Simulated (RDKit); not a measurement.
# C4H3S− (SMILES C#C/C=C/[S-]): levels of theory compared

Aim: a comparison of 3 runs (MMFF94, UFF, extended Hückel) of C4H3S−. 

The results are computed with RDKit 2026.09.1.

1 further run of the same task is left out (set aside as unsound or not needed).

## 1. The system as given

C4H3S− has 8 atoms, charge -1, and is taken as a singlet. As SMILES, `C#C/C=C/[S-]`. Geometry: relaxed at GFN2-xTB.

Bond lengths: C1–C2 1.208 Å, C2–C3 1.395 Å, C3–C4 1.358 Å, C4–S5 1.692 Å, C1–H6 1.050 Å, C3–H7 1.084 Å, C4–H8 1.092 Å. Angles: C1–C2–C3 178.8°, C2–C3–C4 123.1°, C3–C4–S5 126.1°, C2–C1–H6 177.9°, C2–C3–H7 117.2°, C4–C3–H7 119.8°, C3–C4–H8 118.1°, S5–C4–H8 115.8°.

## 2. The energy at MMFF94 (run 1)

Input file mol.xyz:

```xyz
8

C     -0.507730     0.863020     1.935300
C     -0.007200     0.432730     0.923440
C      0.588850    -0.040720    -0.245210
C     -0.114170    -0.609280    -1.258350
S      0.529470    -1.209480    -2.703730
H     -0.957400     1.202860     2.821630
H      1.665360     0.059110    -0.327060
H     -1.197170    -0.698240    -1.146020
```

Input file job.py:

```python
# MMFF94 energy with RDKit
import json
import numpy as np
from rdkit import Chem
from rdkit.Chem import AllChem
from rdkit.Chem import rdDetermineBonds

mol = Chem.MolFromXYZFile("mol.xyz")
rdDetermineBonds.DetermineBonds(mol, charge=-1)
print("perceived SMILES:", Chem.MolToSmiles(Chem.RemoveHs(mol)))
symbols = [a.GetSymbol() for a in mol.GetAtoms()]
start = mol.GetConformer().GetPositions().copy()

props = AllChem.MMFFGetMoleculeProperties(mol, mmffVariant="MMFF94")
ff = AllChem.MMFFGetMoleculeForceField(mol, props)
e = ff.CalcEnergy()
g = np.array(ff.CalcGrad()).reshape(-1, 3)
print(f"MMFF94 energy {e:.5f} kcal/mol, gradient norm {np.linalg.norm(g):.4f} kcal/mol/angstrom")
print("atom  type  charge   gradient")
for i, a in enumerate(symbols):
    print(f"{a:<2}{i + 1:<3} {props.GetMMFFAtomType(i):4d} {props.GetMMFFPartialCharge(i):8.4f}  " + " ".join(f"{c:9.4f}" for c in g[i]))
names = ["Bond", "Angle", "StretchBend", "Oop", "Torsion", "VdW", "Ele"]
terms = []
for name in names:
    for other in names:
        getattr(props, f"SetMMFF{other}Term")(other == name)
    terms.append(AllChem.MMFFGetMoleculeForceField(mol, props).CalcEnergy())
    print(f"{name:<12} {terms[-1]:11.5f} kcal/mol")
json.dump(dict(symbols=symbols, start=start.tolist(), energy=e, gradient=g.tolist(), charges_other=[props.GetMMFFPartialCharge(i) for i in range(len(symbols))], atom_types=[str(props.GetMMFFAtomType(i)) for i in range(len(symbols))], energy_term_names=names, energy_terms=terms), open("results.json", "w"))
```

Run with:

```console
$ python job.py
```

Output:

```text
perceived SMILES: C#C/C=C/[S-]
MMFF94 energy -2.20143 kcal/mol, gradient norm 70.3578 kcal/mol/angstrom
atom  type  charge   gradient
C 1      4  -0.1770   -10.4139   12.3489   22.2140
C 2      4  -0.0650    18.1581  -15.1270  -31.0025
C 3      2  -0.0850     4.7395   13.0065   24.8679
C 4      2  -0.2000    -9.0790  -14.6076  -29.1403
S 5     72  -0.9500    -3.5433    9.6358   21.5102
H 6      5   0.1770     4.5849   -4.7880   -9.1590
H 7      5   0.1500    -1.1598    0.9862    2.5558
H 8      5   0.1500    -3.2866   -1.4548   -1.8460
Bond             0.79237 kcal/mol
Angle            2.00034 kcal/mol
StretchBend     -0.05495 kcal/mol
Oop              0.00003 kcal/mol
Torsion          0.00014 kcal/mol
VdW              2.14378 kcal/mol
Ele             -7.08314 kcal/mol
```

It took 0.16 s on 1 thread of Arm Neoverse V2, shared host.

## 3. The energy at UFF (run 2)

mol.xyz is that of step 2.

Input file ff.py:

```python
# UFF energy with RDKit
import json
import numpy as np
from rdkit import Chem
from rdkit.Chem import AllChem
from rdkit.Chem import rdDetermineBonds

mol = Chem.MolFromXYZFile("mol.xyz")
rdDetermineBonds.DetermineBonds(mol, charge=-1)
print("perceived SMILES:", Chem.MolToSmiles(Chem.RemoveHs(mol)))
symbols = [a.GetSymbol() for a in mol.GetAtoms()]
start = mol.GetConformer().GetPositions().copy()

ff = AllChem.UFFGetMoleculeForceField(mol)
e = ff.CalcEnergy()
g = np.array(ff.CalcGrad()).reshape(-1, 3)
print(f"UFF energy {e:.5f} kcal/mol, gradient norm {np.linalg.norm(g):.4f} kcal/mol/angstrom")
json.dump(dict(symbols=symbols, start=start.tolist(), energy=e, gradient=g.tolist()), open("results.json", "w"))
```

Run with:

```console
$ python ff.py
```

Output:

```text
perceived SMILES: C#C/C=C/[S-]
UFF energy 6.90773 kcal/mol, gradient norm 153.0153 kcal/mol/angstrom
```

It took 0.16 s on 1 thread of Arm Neoverse V2, shared host.

## 4. Energy and one-electron properties at extended Hückel (run 3)

mol.xyz is that of step 3.

Input file run.py:

```python
# eht eht with RDKit
import json
import numpy as np
from rdkit import Chem
from rdkit.Chem import AllChem
from rdkit.Chem import rdDetermineBonds
from rdkit.Chem import rdEHTTools

m = Chem.MolFromXYZFile("mol.xyz")
symbols = [a.GetSymbol() for a in m.GetAtoms()]
start = m.GetConformer().GetPositions().copy()

m.GetAtomWithIdx(0).SetFormalCharge(-1)  # sets the electron count
ok, res = rdEHTTools.RunMol(m, keepOverlapAndHamiltonianMatrices=True)
if not ok:
    raise RuntimeError("the extended Hueckel run failed")
eps = np.array(res.GetOrbitalEnergies())
nel = res.numElectrons
homo = (nel + 1) // 2 - 1
print(f"{res.numOrbitals} orbitals, {nel} valence electrons, sum of one-electron energies {res.totalEnergy:.4f} eV")
for i in range(max(0, homo - 5), min(len(eps), homo + 4)):
    print(f"{i + 1:4d} {eps[i]:10.4f} eV", "(HOMO)" if i == homo else "(LUMO)" if i == homo + 1 else "")
q = np.array(res.GetAtomicCharges())
print("Mulliken charges:", " ".join(f"{a}{i + 1}={c:+.3f}" for i, (a, c) in enumerate(zip(symbols, q))))
op = res.GetReducedOverlapPopulationMatrix()
pairs = [(k, i, op[i * (i + 1) // 2 + k]) for i in range(len(symbols)) for k in range(i) if abs(op[i * (i + 1) // 2 + k]) > 0.1]
print("reduced overlap populations above 0.1")
for k, i, p in pairs:
    print(f"  {symbols[k]}{k + 1}-{symbols[i]}{i + 1} {p:7.3f}")
json.dump(dict(symbols=symbols, start=start.tolist(), energy=res.totalEnergy * 23.060548, homo=eps[homo], lumo=eps[homo + 1] if homo + 1 < len(eps) else None, orbital_energies=eps.round(4).tolist(), charges_mulliken=q.tolist(), bond_orders=[[k + 1, i + 1, round(p, 4)] for k, i, p in pairs], nel=nel), open("results.json", "w"))
```

Run with:

```console
$ python run.py
```

Output:

```text
23 orbitals, 26 valence electrons, sum of one-electron energies -436.4168 eV
   8   -14.2030 eV
   9   -13.2948 eV
  10   -12.9525 eV
  11   -12.6006 eV
  12   -10.9075 eV
  13   -10.6429 eV (HOMO)
  14    -8.2193 eV (LUMO)
  15    -6.7726 eV
  16    -4.9177 eV
Mulliken charges: C1=-0.425 C2=+0.047 C3=-0.256 C4=-0.028 S5=-0.517 H6=+0.117 H7=+0.045 H8=+0.016
reduced overlap populations above 0.1
  C1-C2   1.833
  C2-C3   1.007
  C3-C4   1.119
  C3-S5  -0.109
  C4-S5   0.923
  C1-H6   0.797
  C3-H7   0.784
  C4-H8   0.792
```

Wall time 0.16 s (1 thread of Arm Neoverse V2, shared host).

Atomic charges (e):

| atom | Mulliken |
| --- | --- |
| C1 | -0.425 |
| C2 | +0.047 |
| C3 | -0.256 |
| C4 | -0.028 |
| S5 | -0.517 |
| H6 | +0.117 |
| H7 | +0.045 |
| H8 | +0.016 |

## 5. All runs side by side

| run | level | task | energy (Eh) | largest force (eV/Å) | wall time |
| --- | --- | --- | --- | --- | --- |
| 1 | MMFF94 | energy | -0.003508 | 1.690 | 0.16 s |
| 2 | UFF | energy | 0.011008 | 4.717 | 0.16 s |
| 3 | extended Hückel | properties | -16.038022 | – | 0.16 s |

## 6. What came out

| quantity | value |
| --- | --- |
| run 3: sum of orbital energies | -16.03802 Eh |
| run 3: HOMO energy | -10.64 eV |
| run 3: LUMO energy | -8.22 eV |
| run 3: HOMO–LUMO gap | 2.42 eV |

In words: Force-field and semi-empirical energies have zeros of their own, so their totals don't compare. All runs together took 0.48 s, the longest 0.16 s.
